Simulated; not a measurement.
Spin states of fluorine, started from a rough parent molecule geometry. Each multiplicity (1, 3) was relaxed separately, from its own r2SCANh/def2-TZVP geometry; that of the singlet:

```xyz
2

F      0.6929     0.0082    -0.0123
F     -0.6929    -0.0082     0.0123
```

Charge 0. Energies are electronic, without zero-point terms. Runs at multiplicity 5 are not shown (unconverged, doubtful or too high), so this orders the listed states alone. The multiplicity alone is fixed; the spatial state is the one that the search reached.

Results with frozen-core CCSD(T)/def2-TZVP (restricted for the singlet, unrestricted otherwise):

| state | ΔE (kcal/mol) | <S²> of the reference | point group | bonding | Hessian |
|---|---|---|---|---|---|
| singlet | 0.0 | 0.00 | D∞h | same bonds | minimum |
| triplet | 34.4 | 2.01 | D∞h | complex of F + F (closest contact F···F 2.8 Å), [F].[F] | minimum of the loosely bound pieces |

- singlet: Bonds (Å): F1–F2 1.417.
- triplet: Shortest distance (Å): F1···F2 2.83.

singlet: The log notes that the restricted HF determinant, a minimum among restricted ones, is lowered by spin polarisation, as is common in HF with low-lying triplets, stretched bonds or diradicals.
triplet: Which piece holds the spin is not read from the run.
triplet: Distances between the pieces and their soft modes are only loosely converged.
